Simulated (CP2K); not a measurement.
**S2F2 (Difluorodisulfane): AM1**

Aim: the vertical electron affinity of S2F2 (Difluorodisulfane) at AM1, from 2 runs. 

The results are computed with CP2K 2026.2.

1 further run of the same task is left out (it didn't finish).

## 1. The structure to begin with

The species is S2F2 (4 atoms), meant as a singlet with charge 0. As SMILES, `FSSF`. Geometry: relaxed at GFN2-xTB.

Bond lengths: F1–S2 1.695 Å, S2–S3 1.921 Å, S3–F4 1.694 Å. Angles: F1–S2–S3 106.1°, S2–S3–F4 105.9°.

## 2. A single-point energy at AM1

File job.inp:

```
&GLOBAL
  PROJECT job
  RUN_TYPE ENERGY
  PRINT_LEVEL MEDIUM
&END GLOBAL

&FORCE_EVAL
  METHOD Quickstep
  &DFT
    &QS
      METHOD AM1
      EPS_DEFAULT 1.0E-10
      &SE
        &COULOMB
          CUTOFF [angstrom] 50
          RC_RANGE [angstrom] 0
        &END COULOMB
        &EXCHANGE
          CUTOFF [angstrom] 50
          RC_RANGE [angstrom] 0
        &END EXCHANGE
      &END SE
    &END QS
    &POISSON
      PERIODIC NONE
      POISSON_SOLVER ANALYTIC
    &END POISSON
    &SCF
      SCF_GUESS ATOMIC
      EPS_SCF 1.0E-06
      MAX_SCF 30
      &OT
        MINIMIZER CG
        PRECONDITIONER FULL_ALL
      &END OT
      &OUTER_SCF
        EPS_SCF 1.0E-06
        MAX_SCF 5
      &END OUTER_SCF
    &END SCF
    &PRINT
      &MOMENTS
        PERIODIC F
        REFERENCE COM
        MAX_MOMENT 1
      &END MOMENTS
      &MO_CUBES
        NLUMO 5
        NHOMO -1
        WRITE_CUBE F
      &END MO_CUBES
      &HIRSHFELD OFF
      &END HIRSHFELD
    &END PRINT
  &END DFT
  &SUBSYS
    ! box in angstrom
    &CELL
      ABC 19 17.1 18.1
      PERIODIC NONE
    &END CELL
    &COORD
      UNIT bohr
      F     -3.4153776    -0.4189334    -1.1864834
      S     -0.8676678     1.5221555    -1.1785466
      S      1.9947571    -0.5735886    -0.4115823
      F      2.2882694    -0.5296146     2.7766124
    &END COORD
    &TOPOLOGY
      &CENTER_COORDINATES
      &END CENTER_COORDINATES
    &END TOPOLOGY
  &END SUBSYS
&END FORCE_EVAL
```

Started as:

```sh
OMP_NUM_THREADS=1 cp2k.psmp -i job.inp -o job.out
```

Standard output, shortened:

```text
CP2K| version string:                                       CP2K version 2026.2
[...]
 GLOBAL| Method name                                                        CP2K
[...]
 GLOBAL| Run type                                                         ENERGY
[...]
                             - Atoms:                                          4
[...]
                             - Spherical basis functions:                     16
[...]
 Number of electrons:                                                         26
[...]
     1 OT CG       0.15E+00    0.0     0.40720127       -46.8129535930 -4.68E+01
[...]
     3 OT CG       0.48E+00    0.0     0.00000083       -49.9209189674 -2.28E-10
  *** SCF run converged in     3 steps ***
  Core-core repulsion energy [eV]:                           1431.55092386760066
  Core Hamiltonian energy [eV]:                             -2264.83950775758512
  Two-electron integral energy [eV]:                        -1050.25740920542353
  Electronic energy [eV]:                                   -2789.96821236029700
  Total energy [eV]:                                        -1358.41728849269657
  Atomic reference energy [eV]:                              1355.44260031508907
  Heat of formation [kcal/mol]:                               -68.59794443970071
[...]
 SE_DIPOLE| Moment [Debye]         -0.59940160      -0.49807554       0.84322950
 SE_DIPOLE| Derivative [a.u.]       0.00000000       0.00000000       0.00000000
 *** WARNING in qs_scf_post_se.F:140 :: Printing of MO cube files not ***
 *** implemented for Semi-Empirical method.                           ***
 ENERGY| Total FORCE_EVAL ( QS ) energy [hartree]            -49.920918967353444
[...]
```

Wall time 0.82 s (1 thread of Arm Neoverse N1, shared host); peak memory 0.14 GiB.

## 3. The doublet anion, same level

File job.inp:

```
&GLOBAL
    PROJECT_NAME job
    RUN_TYPE ENERGY
    PRINT_LEVEL MEDIUM
&END

&FORCE_EVAL
    METHOD Quickstep
    &DFT
        CHARGE -1
        MULTIPLICITY 2
        UNRESTRICTED_KOHN_SHAM T
        &QS
            METHOD AM1
            EPS_DEFAULT 1.0E-10
            &SE
                &COULOMB
                    CUTOFF [angstrom] 50
                    RC_RANGE [angstrom] 0
                &END
                &EXCHANGE
                    CUTOFF [angstrom] 50
                    RC_RANGE [angstrom] 0
                &END
            &END
        &END
        &POISSON
            PERIODIC NONE
            POISSON_SOLVER ANALYTIC
        &END
        &SCF
            SCF_GUESS ATOMIC
            EPS_SCF 1.0E-06
            MAX_SCF 100
            ADDED_MOS 8
            &DIAGONALIZATION
                ALGORITHM STANDARD
            &END
            &MIXING
                METHOD DIRECT_P_MIXING
                ALPHA 0.4
            &END
        &END
        &PRINT
            &MOMENTS
                PERIODIC F
                REFERENCE COM
                MAX_MOMENT 1
            &END
            &MO ON
                ENERGIES T
                OCCUPATION_NUMBERS T
                NDIGITS 6
                &EACH
                    QS_SCF 0
                &END
                ADD_LAST NUMERIC
            &END
            &HIRSHFELD OFF
            &END
        &END
    &END
    &SUBSYS
        &CELL
            ABC [angstrom] 19 17.1 18.1
            PERIODIC NONE
        &END
        &COORD
            UNIT bohr
            F     -3.4153776    -0.4189334    -1.1864834
            S     -0.8676678     1.5221555    -1.1785466
            S      1.9947571    -0.5735886    -0.4115823
            F      2.2882694    -0.5296146     2.7766124
        &END
        &TOPOLOGY
            &CENTER_COORDINATES
            &END
        &END
    &END
&END
```

Started as:

```sh
OMP_NUM_THREADS=1 cp2k.psmp -i job.inp -o job.out
```

Standard output, shortened:

```text
CP2K| version string:                                       CP2K version 2026.2
[...]
 GLOBAL| Method name                                                        CP2K
[...]
 GLOBAL| Run type                                                         ENERGY
[...]
 *** WARNING in qs_environment.F:2191 :: More ADDED_MOs requested for beta ***
 *** spin than available.                                                  ***
 *** WARNING in qs_environment.F:2210 :: More added MOs requested than     ***
 *** available. The full set of unoccupied MOs will be used. Use           ***
 *** 'ADDED_MOS -1' to always use all available MOs and to get rid of this ***
[...]
                             - Atoms:                                          4
[...]
                             - Spherical basis functions:                     16
[...]
 Number of electrons:                                                         14
[...]
     1 P_Mix/Diag. 0.40E+00    0.0     0.42726444       -47.9159741524 -4.79E+01
[...]
    22 DIIS/Diag.  0.16E-06    0.0     0.00000051       -50.0312826040 -7.16E-12
  *** SCF run converged in    22 steps ***
  Core-core repulsion energy [eV]:                           1431.55092386760066
  Core Hamiltonian energy [eV]:                             -2316.70543302596616
  Two-electron integral energy [eV]:                         -952.53185322947832
  Electronic energy [eV]:                                   -2792.97135964070549
  Total energy [eV]:                                        -1361.42043577310483
  Atomic reference energy [eV]:                              1355.44260031508907
  Heat of formation [kcal/mol]:                              -137.85217143279309
[...]
 SE_DIPOLE| Moment [Debye]         -0.04293548      -0.03126764       0.05501712
 SE_DIPOLE| Derivative [a.u.]       0.00000000       0.00000000       0.00000000
 ENERGY| Total FORCE_EVAL ( QS ) energy [hartree]            -50.031282603993141
[...]
```

Wall time 0.44 s (1 thread of Arm Neoverse N1, shared host); peak memory 0.14 GiB.

## 4. What came out

Level: AM1.

| quantity | value |
| --- | --- |
| singlet S2F2: total energy | -49.92092 Eh |
| singlet S2F2: dipole moment | 1.15 D |
| singlet S2F2: heat of formation | -68.6 kcal/mol |
| doublet anion: total energy | -50.03128 Eh |
| doublet anion: HOMO energy (highest over α and β) | -3.16 eV |
| doublet anion: LUMO energy (lowest over α and β) | 6.06 eV |
| doublet anion: heat of formation | -137.9 kcal/mol |
| vertical electron affinity (to the doublet anion) | 3.003 eV |

At fixed nuclei the extra electron is bound by 3.00 eV (290 kJ/mol). A minimal valence basis can't be trusted even for the sign of an electron affinity.
